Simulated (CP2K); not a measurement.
**MNDO run of CH3BO (SMILES B1CO1)**

Aim: the vertical electron affinity of CH3BO at MNDO, from 2 runs. 

Program for the calculation: CP2K 2026.2.

5 further runs of the same task are left out: 5 set aside as unsound or not needed.

### Step 1. The molecule

The species is CH3BO (6 atoms), meant as a singlet with charge 0. SMILES: `B1CO1`. The coordinates come from a GFN2-xTB relaxation.

Bond lengths: B1–C2 1.514 Å, B1–O3 1.314 Å, C2–O3 1.463 Å, B1–H4 1.150 Å, C2–H5 1.083 Å, C2–H6 1.083 Å. Angles: B1–C2–O3 52.4°, C2–B1–O3 61.8°, B1–O3–C2 65.8°, B1–C2–H5 122.9°, B1–C2–H6 122.9°, O3–C2–H5 112.3°, O3–C2–H6 112.3°, C2–B1–H4 157.1°, O3–B1–H4 141.0°, H5–C2–H6 113.7°.

### Step 2. Energy and forces at MNDO

The input, qs.inp:

```
&GLOBAL
  PROJECT qs
  RUN_TYPE ENERGY_FORCE
  PRINT_LEVEL MEDIUM
&END

&FORCE_EVAL
  METHOD QS
  &DFT
    &QS
      METHOD MNDO
      EPS_DEFAULT 1.0E-10
      &SE
        &COULOMB
          CUTOFF [angstrom] 50
          RC_RANGE [angstrom] 0
        &END
        &EXCHANGE
          CUTOFF [angstrom] 50
          RC_RANGE [angstrom] 0
        &END
      &END
    &END
    &POISSON
      PERIODIC NONE
      POISSON_SOLVER ANALYTIC
    &END
    &SCF
      SCF_GUESS ATOMIC
      EPS_SCF 1.0E-06
      MAX_SCF 40
      &OT
        MINIMIZER DIIS
        PRECONDITIONER FULL_SINGLE_INVERSE
      &END
      &OUTER_SCF
        EPS_SCF 1.0E-06
        MAX_SCF 10
      &END
    &END
    &PRINT
      &MOMENTS
        PERIODIC F
        REFERENCE COM
        MAX_MOMENT 1
      &END
      &MO_CUBES
        NLUMO 1
        NHOMO -1
        WRITE_CUBE F
      &END
      &HIRSHFELD OFF
      &END
    &END
  &END
  &SUBSYS
    ! vacuum box
    &CELL
      ABC 10.8 10.1 10.2
      PERIODIC NONE
    &END
    &COORD
      UNIT bohr
      B     -1.2898704    -0.7699500    -0.7358594
      C      1.0585679     0.2679632     0.5259675
      O     -1.2247315     1.6525844    -0.1905789
      H     -2.5882067    -2.2667454    -1.6287738
      H      2.7034800     0.8862249    -0.5230195
      H      1.3407418     0.2299230     2.5522830
    &END
    &TOPOLOGY
      &CENTER_COORDINATES
      &END
    &END
  &END
  &PRINT
    &FORCES ON
    &END
  &END
&END
```

The run is started by

```console
$ OMP_NUM_THREADS=1 cp2k.psmp -i qs.inp -o qs.out
```

Log:

```text
CP2K| version string:                                       CP2K version 2026.2
[...]
 GLOBAL| Method name                                                        CP2K
[...]
 GLOBAL| Run type                                                   ENERGY_FORCE
[...]
                             - Atoms:                                          6
[...]
                             - Spherical basis functions:                     15
[...]
 Number of electrons:                                                         16
[...]
     1 OT DIIS     0.80E-01    0.0     0.50309570       -16.6891946647 -1.67E+01
[...]
    16 OT DIIS     0.80E-01    0.0     0.00000057       -20.6560051838 -2.68E-11
  *** SCF run converged in    16 steps ***
  Core-core repulsion energy [eV]:                            738.81544169753192
  Core Hamiltonian energy [eV]:                              -892.41358510527164
  Two-electron integral energy [eV]:                         -816.96068518503057
  Electronic energy [eV]:                                   -1300.89392769778692
  Total energy [eV]:                                         -562.07848600025500
  Atomic reference energy [eV]:                               561.05968128537847
  Heat of formation [kcal/mol]:                               -23.49419672021470
[...]
 SE_DIPOLE| Moment [Debye]         -0.41877873       0.99515309       0.02654805
 SE_DIPOLE| Derivative [a.u.]       0.00000000       0.00000000       0.00000000
 *** WARNING in qs_scf_post_se.F:140 :: Printing of MO cube files not ***
 *** implemented for Semi-Empirical method.                           ***
 ENERGY| Total FORCE_EVAL ( QS ) energy [hartree]            -20.656005183838332
 FORCES| Atomic forces [hartree/bohr]
 FORCES|   Atom     x               y               z               |f|
 FORCES|      1 -9.15872877E-03 -3.45917069E-02 -1.13848431E-02   3.75510739E-02
 FORCES|      2  2.71959127E-03 -3.79424558E-03  2.53814885E-04   4.67513617E-03
 FORCES|      3 -1.78749760E-02  3.74638674E-02  6.90025362E-05   4.15097686E-02
 FORCES|      4 -3.42030276E-04  8.25132086E-04 -5.98209521E-06   8.93232028E-04
 FORCES|      5  1.68466254E-02  2.22157034E-03 -4.74698012E-03   1.76430718E-02
 FORCES|      6  7.80951839E-03 -2.12461740E-03  1.58149879E-02   1.77655965E-02
 FORCES| Sum     4.44089210E-16  7.49400542E-16 -2.49800181E-16
 FORCES| Total atomic force                                       9.06209980E-16
[...]
```

Run time: 1.4 s. Hardware: 1 thread of Intel Xeon Platinum 8488C (Sapphire Rapids), shared host; peak memory 0.18 GiB.

### Step 3. The doublet anion, same level

The input, mol.inp:

```
&GLOBAL
    PROJECT mol
    RUN_TYPE ENERGY_FORCE
    PRINT_LEVEL MEDIUM
&END GLOBAL

&FORCE_EVAL
    METHOD Quickstep
    &DFT
        CHARGE -1
        MULTIPLICITY 2
        UKS T
        &QS
            METHOD MNDO
            EPS_DEFAULT 1.0E-10
            &SE
                &COULOMB
                    CUTOFF [angstrom] 50
                    RC_RANGE [angstrom] 0
                &END COULOMB
                &EXCHANGE
                    CUTOFF [angstrom] 50
                    RC_RANGE [angstrom] 0
                &END EXCHANGE
            &END SE
        &END QS
        &POISSON
            PERIODIC NONE
            POISSON_SOLVER ANALYTIC
        &END POISSON
        &SCF
            SCF_GUESS ATOMIC
            EPS_SCF 1.0E-06
            MAX_SCF 40
            &OT ON
                MINIMIZER DIIS
                PRECONDITIONER FULL_SINGLE_INVERSE
            &END OT
            &OUTER_SCF
                EPS_SCF 1.0E-06
                MAX_SCF 10
            &END OUTER_SCF
        &END SCF
        &PRINT
            &MOMENTS
                PERIODIC F
                REFERENCE COM
                MAX_MOMENT 1
            &END MOMENTS
            &MO_CUBES
                NLUMO 5
                NHOMO -1
                WRITE_CUBE F
            &END MO_CUBES
            &HIRSHFELD OFF
            &END HIRSHFELD
        &END PRINT
    &END DFT
    &SUBSYS
        &CELL
            ABC [angstrom] 10.8 10.1 10.2
            PERIODIC NONE
        &END CELL
        &COORD
            UNIT bohr
            B     -1.2898704    -0.7699500    -0.7358594
            C      1.0585679     0.2679632     0.5259675
            O     -1.2247315     1.6525844    -0.1905789
            H     -2.5882067    -2.2667454    -1.6287738
            H      2.7034800     0.8862249    -0.5230195
            H      1.3407418     0.2299230     2.5522830
        &END COORD
        &TOPOLOGY
            &CENTER_COORDINATES
            &END CENTER_COORDINATES
        &END TOPOLOGY
    &END SUBSYS
    &PRINT
        &FORCES ON
        &END FORCES
    &END PRINT
&END FORCE_EVAL
```

The run is started by

```console
$ OMP_NUM_THREADS=1 cp2k.psmp -i mol.inp > mol.out 2>&1
```

Log:

```text
CP2K| version string:                                       CP2K version 2026.2
[...]
 GLOBAL| Method name                                                        CP2K
[...]
 GLOBAL| Run type                                                   ENERGY_FORCE
[...]
                             - Atoms:                                          6
[...]
                             - Spherical basis functions:                     15
[...]
 Number of electrons:                                                          9
[...]
     1 OT DIIS     0.80E-01    0.0     0.21957065       -16.9637642033 -1.70E+01
[...]
     6 OT DIIS     0.80E-01    0.0     0.00000074       -20.6094374579 -2.36E-10
  *** SCF run converged in     6 steps ***
  Core-core repulsion energy [eV]:                            738.81544169753192
  Core Hamiltonian energy [eV]:                              -912.07802651970314
  Two-electron integral energy [eV]:                         -775.09745782637572
  Electronic energy [eV]:                                   -1299.62675543289106
  Total energy [eV]:                                         -560.81131373535914
  Atomic reference energy [eV]:                               561.05968128537847
  Heat of formation [kcal/mol]:                                 5.72749222090076
[...]
 SE_DIPOLE| Moment [Debye]         -1.39202975      -1.36665534      -0.98146786
 SE_DIPOLE| Derivative [a.u.]       0.00000000       0.00000000       0.00000000
 *** WARNING in qs_scf_post_se.F:140 :: Printing of MO cube files not ***
 *** implemented for Semi-Empirical method.                           ***
 ENERGY| Total FORCE_EVAL ( QS ) energy [hartree]            -20.609437458007292
 FORCES| Atomic forces [hartree/bohr]
 FORCES|   Atom     x               y               z               |f|
 FORCES|      1 -3.77824294E-03 -1.05279562E-01 -3.01770412E-02   1.09584283E-01
 FORCES|      2 -3.01894188E-02 -8.94942869E-03 -1.39114954E-02   3.44241628E-02
 FORCES|      3 -3.57715916E-03  1.05733844E-01  2.25189998E-02   1.08164445E-01
 FORCES|      4  4.02572410E-03  3.28595781E-03  5.36821541E-03   7.47139277E-03
 FORCES|      5  2.17669198E-02  4.74575786E-03 -3.52985308E-03   2.25561716E-02
 FORCES|      6  1.17521770E-02  4.63431203E-04  1.97311744E-02   2.29705829E-02
 FORCES| Sum     5.55111512E-17 -3.33066907E-16  5.55111512E-17
 FORCES| Total atomic force                                       3.42193718E-16
[...]
```

Wall time 2.1 s (1 thread of Intel Xeon Platinum 8488C (Sapphire Rapids), shared host); peak memory 0.18 GiB.

### Step 4. Outcome

At MNDO:

```
                                                quantity           value
                             singlet CH3BO: total energy    -20.65601 Eh
                            singlet CH3BO: dipole moment          1.08 D
singlet CH3BO: heat of formation at this unrelaxed shape  -23.5 kcal/mol
                 singlet CH3BO: largest force on an atom      2.135 eV/Å
                             doublet anion: total energy    -20.60944 Eh
doublet anion: heat of formation at this unrelaxed shape    5.7 kcal/mol
                 doublet anion: largest force on an atom      5.635 eV/Å
       vertical electron affinity (to the doublet anion)       -1.267 eV
```

What this shows: The anion lies 1.27 eV (29 kcal/mol) above the neutral: the electron isn't bound at this level. The largest force (singlet CH3BO) is 2.13 eV/Å: the shape isn't a stationary point for this species at this level.
